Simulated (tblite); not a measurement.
# CHNS (isothiocyanic acid): levels of theory compared

We compute a comparison of 3 runs (GFN2-xTB, GFN1-xTB, IPEA1-xTB) of CHNS (isothiocyanic acid). Input form: a Python script.

The results are computed with tblite 0.8.0.

21 further runs of the same task are left out: 21 set aside as unsound or not needed.

## Step 1: The molecule

CHNS has 4 atoms, charge 0, and is taken as a singlet. SMILES: `N=C=S`. One bond was lengthened or shortened from a relaxed shape.

Bond lengths: N1–C2 1.197 Å, C2–S3 1.563 Å, N1–H4 1.154 Å. Angles: N1–C2–S3 174.4°, C2–N1–H4 132.5°.

## Step 2: Energy and gradient at GFN2-xTB (run 1)

job.py

```python
import json
import numpy as np
from tblite.interface import Calculator
from tblite.interface import symbols_to_numbers

geometry = """
N     -0.104708     0.608537    -0.445947
C      0.451612    -0.232303     0.200003
S      1.308242    -1.263303     1.004653
H     -1.219070     0.808720    -0.670740
"""
lines = [l.split() for l in geometry.strip().splitlines()]
symbols = [l[0] for l in lines]
numbers = np.array(symbols_to_numbers(symbols))
positions = np.array([l[1:4] for l in lines], float) / 0.52917721

tb = Calculator("GFN2-xTB", numbers, positions, charge=0, uhf=0)
tb.set("verbosity", 0)
tb.set("accuracy", 0.1)
result = tb.singlepoint()

print(f"Total energy: {result.get('energy'):.8f} Eh")
eps = np.atleast_2d(result.get("orbital-energies")) * 27.211386
occ = np.atleast_2d(result.get("orbital-occupations"))
filled = occ.sum(axis=0) if eps.shape[0] == 1 else occ[0]
homo = np.nonzero(filled > 0.5)[0].max()
print("  MO   occupation   energy/eV")
for i in range(max(0, homo - 4), min(eps.shape[1], homo + 5)):
    print(f"{i + 1:4d} {filled[i]:10.4f} {eps[0, i]:12.4f}")
mu = result.get("dipole") * 2.541746
print(f"Dipole moment: {np.linalg.norm(mu):.4f} D, components " + " ".join(f"{c:.4f}" for c in mu))
q = result.get("charges")
g = result.get("gradient")
print("atom     charge      dE/dx        dE/dy        dE/dz   (Eh/bohr)")
for i, s in enumerate(symbols):
    print(f"{s:<2}{i + 1:<3} {q[i]:9.4f} {g[i, 0]:12.7f} {g[i, 1]:12.7f} {g[i, 2]:12.7f}")
print(f"gradient norm {np.linalg.norm(g):.6f} Eh/bohr")
out = {k: np.asarray(result.get(k)).tolist() for k in ("energy", "gradient", "charges", "dipole", "orbital-energies", "orbital-occupations")}
out.update(symbols=symbols, positions=(positions * 0.529177210903).tolist())
json.dump(out, open("results.json", "w"))
```

Run with:

```
$ python job.py
```

The log of the run:

```text
Total energy: -8.77608951 Eh
  MO   occupation   energy/eV
   4     2.0000     -14.5143
   5     2.0000     -14.1718
   6     2.0000     -13.6203
   7     2.0000     -11.2365
   8     2.0000     -10.9402
   9     0.0000      -7.4814
  10     0.0000      -6.4796
  11     0.0000      -4.2943
  12     0.0000      -1.6068
Dipole moment: 2.5252 D, components -2.2389 0.8649 -0.7849
atom     charge      dE/dx        dE/dy        dE/dz   (Eh/bohr)
N 1     -0.2135    0.0654763   -0.0132524    0.0142817
C 2      0.1719    0.0021120    0.0093674   -0.0065951
S 3     -0.1668    0.0041317   -0.0097925    0.0073529
H 4      0.2084   -0.0717199    0.0136776   -0.0150395
gradient norm 0.102599 Eh/bohr
```

Wall time 0.1 s (1 thread of Intel Xeon 6975P-C (Granite Rapids), shared host).

## Step 3: Energy and forces at GFN1-xTB (run 2)

molecule.xyz

```xyz
4
start geometry
N     -0.104708     0.608537    -0.445947
C      0.451612    -0.232303     0.200003
S      1.308242    -1.263303     1.004653
H     -1.219070     0.808720    -0.670740
```

run.py

```python
import json
import numpy as np
from tblite.interface import Calculator
from tblite.interface import symbols_to_numbers

symbols = list(map(str, np.loadtxt("molecule.xyz", skiprows=2, usecols=0, dtype=str, ndmin=1)))
numbers = np.array(symbols_to_numbers(symbols))
positions = np.loadtxt("molecule.xyz", skiprows=2, usecols=(1, 2, 3), ndmin=2) / 0.52917721

calc = Calculator("GFN1-xTB", numbers, positions, charge=0, uhf=0)
calc.set("verbosity", 0)
calc.set("accuracy", 0.1)
res = calc.singlepoint()

print(f"total energy: {res.get('energy') * 627.5095:.8f} kcal/mol")
eps = np.atleast_2d(res.get("orbital-energies")) * 27.211386
occ = np.atleast_2d(res.get("orbital-occupations"))
filled = occ.sum(axis=0) if eps.shape[0] == 1 else occ[0]
homo = np.nonzero(filled > 0.5)[0].max()
print("  MO   occupation   energy/eV")
for i in range(max(0, homo - 4), min(eps.shape[1], homo + 5)):
    print(f"{i + 1:4d} {filled[i]:10.4f} {eps[0, i]:12.4f}")
mu = res.get("dipole") * 2.541746
print(f"|mu|: {np.linalg.norm(mu):.4f} D, components " + " ".join(f"{c:.4f}" for c in mu))
q = res.get("charges")
g = res.get("gradient")
print("atom     charge      dE/dx        dE/dy        dE/dz   (Eh/bohr)")
for i, s in enumerate(symbols):
    print(f"{s:<2}{i + 1:<3} {q[i]:9.4f} {g[i, 0]:12.7f} {g[i, 1]:12.7f} {g[i, 2]:12.7f}")
print(f"gradient norm {np.linalg.norm(g):.6f} Eh/bohr")
out = {k: np.asarray(res.get(k)).tolist() for k in ("energy", "gradient", "charges", "dipole", "orbital-energies", "orbital-occupations")}
out.update(symbols=symbols, positions=(positions * 0.529177210903).tolist())
json.dump(out, open("results.json", "w"))
```

Run with:

```
$ python run.py
```

The log of the run:

```text
total energy: -5954.85362715 kcal/mol
  MO   occupation   energy/eV
   4     2.0000     -15.0361
   5     2.0000     -14.3998
   6     2.0000     -14.1681
   7     2.0000     -11.6741
   8     2.0000     -11.3448
   9     0.0000      -7.4034
  10     0.0000      -6.5779
  11     0.0000      -3.8129
  12     0.0000      -3.4578
|mu|: 2.1815 D, components -2.1390 0.2587 -0.3411
atom     charge      dE/dx        dE/dy        dE/dz   (Eh/bohr)
N 1     -0.3882    0.0788480   -0.0258520    0.0243250
C 2      0.3082   -0.0055606    0.0176954   -0.0131493
S 3     -0.1693    0.0026015   -0.0063864    0.0047887
H 4      0.2493   -0.0758889    0.0145430   -0.0159644
gradient norm 0.119541 Eh/bohr
```

It took 0.1 s on 1 thread of Intel Xeon 6975P-C (Granite Rapids), shared host.

## Step 4: Energy and forces at IPEA1-xTB (run 3)

geom.xyz

```xyz
4
isothiocyanic acid
N     -0.104708     0.608537    -0.445947
C      0.451612    -0.232303     0.200003
S      1.308242    -1.263303     1.004653
H     -1.219070     0.808720    -0.670740
```

calc.py

```python
import json
import numpy as np
from tblite.interface import Calculator
from tblite.interface import symbols_to_numbers

symbols = list(map(str, np.loadtxt("geom.xyz", skiprows=2, usecols=0, dtype=str, ndmin=1)))
numbers = np.array(symbols_to_numbers(symbols))
positions = np.loadtxt("geom.xyz", skiprows=2, usecols=(1, 2, 3), ndmin=2) / 0.5291772

calc = Calculator("IPEA1-xTB", numbers, positions, charge=0, uhf=0)
calc.set("verbosity", 0)
calc.set("accuracy", 0.1)
calc.add("spin-polarization", 1.0)
wfn = calc.singlepoint()

print(f"Energy: {wfn.get('energy') * 2625.4996:.8f} kJ/mol")
eps = np.atleast_2d(wfn.get("orbital-energies")) * 27.211386
occ = np.atleast_2d(wfn.get("orbital-occupations"))
filled = occ.sum(axis=0) if eps.shape[0] == 1 else occ[0]
homo = np.nonzero(filled > 0.5)[0].max()
print("  MO   occupation   energy/eV")
for i in range(max(0, homo - 4), min(eps.shape[1], homo + 5)):
    print(f"{i + 1:4d} {filled[i]:10.4f} {eps[0, i]:12.4f}")
mu = wfn.get("dipole") * 2.541746
print(f"Dipole moment: {np.linalg.norm(mu):.4f} D, components " + " ".join(f"{c:.4f}" for c in mu))
q = wfn.get("charges")
g = wfn.get("gradient")
print("atom     charge      dE/dx        dE/dy        dE/dz   (Eh/bohr)")
for i, s in enumerate(symbols):
    print(f"{s:<2}{i + 1:<3} {q[i]:9.4f} {g[i, 0]:12.7f} {g[i, 1]:12.7f} {g[i, 2]:12.7f}")
print(f"gradient norm {np.linalg.norm(g):.6f} Eh/bohr")
out = {k: np.asarray(wfn.get(k)).tolist() for k in ("energy", "gradient", "charges", "dipole", "orbital-energies", "orbital-occupations")}
out.update(symbols=symbols, positions=(positions * 0.529177210903).tolist())
json.dump(out, open("results.json", "w"))
```

Run with:

```
$ python calc.py
```

The log of the run:

```text
Energy: -27408.96299033 kJ/mol
  MO   occupation   energy/eV
   4     1.0000     -16.1799
   5     1.0000     -15.5039
   6     1.0000     -14.9355
   7     1.0000     -11.8765
   8     1.0000     -11.5374
   9     0.0000      -7.3162
  10     0.0000      -6.7558
  11     0.0000      -6.1428
  12     0.0000      -3.9840
Dipole moment: 2.4997 D, components -2.3293 0.6477 -0.6351
atom     charge      dE/dx        dE/dy        dE/dz   (Eh/bohr)
N 1     -0.2493    0.0939142   -0.0109677    0.0146923
C 2      0.1650    0.0110532   -0.0083700    0.0068290
S 3     -0.1590   -0.0071431    0.0042336   -0.0035664
H 4      0.2433   -0.0978242    0.0151041   -0.0179549
gradient norm 0.139988 Eh/bohr
```

It took 0.1 s on 1 thread of Intel Xeon 6975P-C (Granite Rapids), shared host.

## Step 5: The series

```csv
run,level,spin polarization,energy (Eh),dipole moment (D),HOMO energy (eV),LUMO energy (eV),wall time
1,GFN2-xTB,–,-8.776090,2.53,-10.94,-7.48,0.1 s
2,GFN1-xTB,–,-9.489663,2.18,-11.34,-7.40,0.1 s
3,IPEA1-xTB,1,-10.439523,2.50,-11.54,-7.32,0.1 s
```

## Step 6: Summary of results

| quantity | value |
| --- | --- |
| run 3: total energy | -10.43952 Eh |
| run 3: dipole moment | 2.50 D |
| run 3: HOMO energy | -11.54 eV |
| run 3: LUMO energy | -7.32 eV |
| run 3: HOMO–LUMO gap | 4.22 eV |
| run 3: largest force on an atom | 5.173 eV/Å |

In words: The dipole moment (its size) runs from 2.18 D (GFN1-xTB) to 2.53 D (GFN2-xTB). The HOMO–LUMO gap runs from 3.46 eV (GFN2-xTB) to 4.22 eV (IPEA1-xTB). Force-field and semi-empirical energies have zeros of their own, so their totals don't compare. All runs together took 0.3 s, the longest 0.1 s.
